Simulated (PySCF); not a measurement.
Gas-phase reaction: 5 (CH3)2Si ⇌ 3 SiH2 + C4H6 (cyclic) + 2 (CH3)3Si

Method: PySCF energies plus ideal-gas RRHO corrections (1 bar). † marks an energy on the PBE0/def2-TZVP geometry and frequencies. MP2 and CCSD(T) freeze the core. Open shells (unrestricted): (CH3)3Si (multiplicity 2); the rest are closed-shell singlets. B3LYP is the form with VWN-RPA correlation. No R ln 2 is added for the mirror-image form of (CH3)2Si. (CH3)2Si, (CH3)3Si: computed as isolated molecules; such fragments, hydroxides, amides, oligomers or adducts are transient or little studied in the gas. MP2 isn't extrapolated to the basis-set limit; its ΔH°(298 K) is 236.7 kJ in def2-SVP and 278.9 kJ in def2-TZVPP. CCSD(T) isn't extrapolated to the basis-set limit. The harmonic model lacks anharmonicity and excited electronic states, which grow with temperature; levels with a mode under 35 cm⁻¹ are left out. Internal rotation in (CH3)2Si, (CH3)3Si is treated as a harmonic vibration of one conformer, which makes the entropy rough.

ΔH° and ΔS° at 298 K: B3LYP/def2-TZVP† 276 kJ, 74 J/K; CCSD(T)/def2-SVP† 241 kJ, 74 J/K; HF/def2-TZVP† 161 kJ, 74 J/K; M06-2X/def2-TZVP† 305 kJ, 74 J/K; MP2/def2-TZVPP† 279 kJ, 74 J/K.

With the heat capacities included, give log10 K (1 bar) at 500, 600, 1200, 1800, 2000 K from B3LYP/def2-TZVP†, CCSD(T)/def2-SVP†, HF/def2-TZVP†, M06-2X/def2-TZVP†, MP2/def2-TZVPP†.


```tsv
T (K)	B3LYP/def2-TZVP†	CCSD(T)/def2-SVP†	HF/def2-TZVP†	M06-2X/def2-TZVP†	MP2/def2-TZVPP†
500	-25.1	-21.4	-13.1	-28.1	-25.4
600	-20.3	-17.3	-10.3	-22.9	-20.6
1200	-8.7	-7.1	-3.7	-9.9	-8.8
1800	-4.8	-3.8	-1.5	-5.7	-4.9
2000	-4.1	-3.1	-1.0	-4.8	-4.1
```
